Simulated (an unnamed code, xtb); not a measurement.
C2HCl2F2: where a starting geometry ends

The starting geometry of this gas-phase doublet has its atoms placed at random.

```xyz
7

C    -1.3321    1.0866    0.7651
C     0.2707   -1.2253   -0.6337
Cl   -0.0241    1.3892   -0.2530
Cl    0.3617   -0.3094    1.3328
F     0.6478    0.2168   -1.5160
F    -1.3196   -0.9806    0.5242
H    -1.5649   -0.0540    1.1916
```

Task: Guess where an optimisation with r2SCAN-D4/def2-SVP ends from this start.

Result: It falls apart into CHCl2 + CF2. Distances that change by over a tenth: C1–H7 (1.24 → 1.09 Å), C2–Cl4 (2.17 → 3.30 Å), Cl3–Cl4 (2.36 → 2.95 Å), Cl3–F5 (1.85 → 4.05 Å). Contacts that close: C1–Cl4 (2.27 → 1.71 Å), C2–F5 (1.73 → 1.30 Å), C2–F6 (1.98 → 1.31 Å).

The energy falls by 13.33 eV over 49 steps:

```tsv
step	E − E(last) (eV)
1	13.332
6	3.633
12	3.235
17	3.229
22	1.034
28	0.009
33	0.004
38	0.001
44	0.000
49	0.000
```

Final geometry (Å):

```xyz
7

C    -0.6700    1.2350    0.9126
C     0.0661   -1.9880   -0.5330
Cl   -0.5641    2.7432    0.1177
Cl    0.7582    0.5021    1.5154
F    -0.0327   -0.9913   -1.3667
F    -1.0443   -1.9381    0.1579
H    -1.4736    0.5604    0.6070
```

From the same start GFN2-xTB ends elsewhere, differing in C2–Cl4 (1.95 against 3.30 Å here).

From so rough a start the end depends on the optimiser's path, so another program may land elsewhere. The end wasn't checked by frequencies. Open shells are spin-unrestricted. Run with the unnamed code, 3.1 min on 2 threads of AMD EPYC 9R45 96-Core Processor (Zen 5) (shared host).
